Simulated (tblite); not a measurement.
Compound: C2H5OP.
InChI=1S/C2H5OP/c3-4-1-2-4/h4H,1-2H2

Computed values, GFN2-xTB/tblite, gas phase, harmonic and unscaled. Errors from tens to a few hundred cm⁻¹ against measured bands are possible. Modes of hydrogen on phosphorus can be 10 to 20 % off.

Harmonic wavenumbers (cm⁻¹): 269.4, 292.5, 539.6, 692.8, 722.8, 754.4, 785.5, 833.1, 936.6, 1005.9, 1045.3, 1064.8, 1125.1, 1298.3, 1373.9, 1398.1, 2386.3, 3053.6, 3057.2, 3088.4, 3101.5.

A = 14565, B = 4992, C = 4660 MHz; mass 76.008 u (most abundant isotopes); point group Cs, symmetry number 1.

Q: Zero-point energy?

A: ½Σν̃ = 14413 cm⁻¹ = 41.21 kcal/mol.

Q: Entropy at 298.15 K, 1 bar (ideal gas, RRHO, classical rotation)?

A: Translation 38.93, rotation 24.37, vibration 5.35: S = 68.6 cal/(mol K).

Q: And Cp and H(298.15 K) − H(0)?

A: Cp = 18.26 cal/(mol K), of which vibrations give 10.31 (their classical limit is 21 R = 41.7); H(298.15 K) − H(0) = 3.46 kcal/mol without the zero-point energy, 1.09 from vibrations.

Q: What must be added to the electronic energy to get the Gibbs energy at 298.15 K and 1 bar?

A: ZPE + [H(298.15 K) − H(0)] − T·S = 41.21 + 3.46 − 20.47 = 24.20 kcal/mol.

Q: How do the functions run with temperature in this model?

A: 
```json
{"T (K)": "100", "S (cal/(mol K))": "55.0", "Cp (cal/(mol K))": "9.2", "H − H(0) (kcal/mol)": "0.82", "G − H(0) (kcal/mol)": "-4.67", "ln q(vib)": "0.04"}
{"T (K)": "200", "S (cal/(mol K))": "62.5", "Cp (cal/(mol K))": "13.1", "H − H(0) (kcal/mol)": "1.93", "G − H(0) (kcal/mol)": "-10.57", "ln q(vib)": "0.33"}
{"T (K)": "300", "S (cal/(mol K))": "68.8", "Cp (cal/(mol K))": "18.4", "H − H(0) (kcal/mol)": "3.50", "G − H(0) (kcal/mol)": "-17.13", "ln q(vib)": "0.86"}
{"T (K)": "500", "S (cal/(mol K))": "80.4", "Cp (cal/(mol K))": "27.2", "H − H(0) (kcal/mol)": "8.12", "G − H(0) (kcal/mol)": "-32.07", "ln q(vib)": "2.35"}
{"T (K)": "800", "S (cal/(mol K))": "95.0", "Cp (cal/(mol K))": "34.9", "H − H(0) (kcal/mol)": "17.55", "G − H(0) (kcal/mol)": "-58.45", "ln q(vib)": "4.97"}
{"T (K)": "1000", "S (cal/(mol K))": "103.2", "Cp (cal/(mol K))": "38.1", "H − H(0) (kcal/mol)": "24.87", "G − H(0) (kcal/mol)": "-78.29", "ln q(vib)": "6.70"}
```

q(vib) and H(0) count from the zero-point level.

Hindered rotation and anharmonicity are outside this model.

Time: 0.1 s wall. Hardware: one thread, Arm Neoverse V2 (aarch64), on a shared host. This covers the Hessian and the dipole derivatives.
